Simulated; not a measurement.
Program: an electronic-structure code.

Input file:

```yaml
crystal:
  periodic: [false, false, false]
  atoms:
    - { symbol: B, position_ang: [-0.055371, -0.000177, -0.032086] }
    - { symbol: H, position_ang: [-0.026687, -0.461415, 1.089741] }
    - { symbol: H, position_ang: [0.930407, 0.461551, -0.567913] }
    - { symbol: "N", position_ang: [-1.264668, 9.5e-05, -0.730106] }
    - { symbol: H, position_ang: [-2.132998, -0.368135, -0.34476] }
    - { symbol: H, position_ang: [-1.365084, 0.36808, -1.674876] }
basis:
  gaussian: { orbitals: def2-SVPD }
hamiltonian:
  xc: pbe
md:
  timestep: 1.0
  n_steps: 25
  ensemble: nvt_nose_hoover
  temperature: 400.0
  initial_velocities: maxwell_boltzmann
  seed: 391676
  nose_hoover: { tau: 1.0, chain_length: 1 }
  masses: [{ species: B, mass: 0.0 }]
```

Command:

```bash
$ dft run input.yaml --threads 1 --pin off --max-ram 2048MiB --backend cpu --events-out ev --progress --plain --runs-dir out
```

Problem. Does this input run?

Solution. The program refused the input.

```
Error: invalid value for `md.masses[].mass`: must be finite and > 0; got 0 u
```

Cost: the PBE/def2-SVPD dynamics run behind this (6 atoms in its input) lasted 0.03 s of wall time on one thread of Arm Neoverse V2. The host was shared with other jobs. The program was a development build.
